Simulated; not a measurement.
Input (B3LYP-D3(BJ)/def2-TZVP):

Input:
```yaml
crystal:
  periodic: [false, false, false]
  atoms:
    - {symbol: N, position_ang: [-0.00841129, -0.02210114, 0.37658477]}
    - {symbol: H, position_ang: [-0.03907370, 0.80005088, -0.21605768]}
    - {symbol: H, position_ang: [-0.01519550, -0.85974913, -0.19508113]}
basis:
  gaussian:
    orbitals: def2-TZVP
hamiltonian:
  xc: b3lyp
  dispersion: d3bj
magnetization: {spin_polarized: true, initial_magnetization: 1}
relax: {f_tol: 0.002, max_steps: 150}
```

End of the output:

```
relax step   3: F+E_penalty+E_count = -1521.25852571 eV  Δ(F+E_penalty+E_count) = -7.431e-3 eV  max|allowed force component| = 5.660e-2 eV/Å  Δτ_max = 0.0204 Å  (30 SCF iters, accepted)
these checks for a lower state are left out or cut short: starts, cluster_reference, orbital_swaps, neighbouring_geometries, increment
integrals: 0.00 GiB planned
243 factors; their error is unknown
mean field: 0.08 GiB planned
mean field evaluation 32: about -1521.2383 eV, gradient 1.9e-1 eV
mean field -1521.23842384 eV, -55.9044809438 hartree, gradient 1.1e-5 eV, S^2 0.753108; 0 other end points of the search recorded, 0 dependent functions left out
the calculation of the forces begins
reference -1521.23855202 eV, -55.9044856543 hartree; 5, 4 occupied and 38, 39 virtual orbitals, 243 factors
relax step   4: F+E_penalty+E_count = -1521.25870376 eV  Δ(F+E_penalty+E_count) = -1.780e-4 eV  max|allowed force component| = 3.199e-2 eV/Å  Δτ_max = 0.0046 Å  (31 SCF iters, accepted)
these checks for a lower state are left out or cut short: starts, cluster_reference, orbital_swaps, neighbouring_geometries, increment
integrals: 0.00 GiB planned
243 factors; their error is unknown
mean field: 0.08 GiB planned
mean field -1521.23845684 eV, -55.9044821564 hartree, gradient 1.1e-5 eV, S^2 0.753104; 0 other end points of the search recorded, 0 dependent functions left out
the calculation of the forces begins
reference -1521.23858501 eV, -55.9044868667 hartree; 5, 4 occupied and 38, 39 virtual orbitals, 243 factors
relax step   5: F+E_penalty+E_count = -1521.25873706 eV  Δ(F+E_penalty+E_count) = -3.330e-5 eV  max|allowed force component| = 2.236e-5 eV/Å  Δτ_max = 0.0011 Å  (32 SCF iters, accepted)
integrals: 0.00 GiB planned
243 factors; their error is unknown
mean field: 0.08 GiB planned
mean field evaluation 64: about -1521.2385 eV, gradient 1.0e-4 eV
mean field -1521.23845684 eV, -55.9044821564 hartree, gradient 1.1e-5 eV, S^2 0.753104; 1 other end points of the search recorded, 0 dependent functions left out
the calculation of the forces begins
reference -1521.23858501 eV, -55.9044868667 hartree; 5, 4 occupied and 38, 39 virtual orbitals, 243 factors
Total energy: -1521.25886523 eV, -55.9052321510 hartree
Atom 0 at    -0.007212    -0.021680     0.413838 Å, force    -0.000001    -0.000010    -0.000022 eV/Å
Atom 1 at    -0.039331     0.776012    -0.234410 Å, force     0.000000     0.000004     0.000007 eV/Å
Atom 2 at    -0.016137    -0.836132    -0.213982 Å, force     0.000000     0.000006     0.000015 eV/Å
Dipole moment:    -0.012995    -0.005306    -0.404015 e Å
```
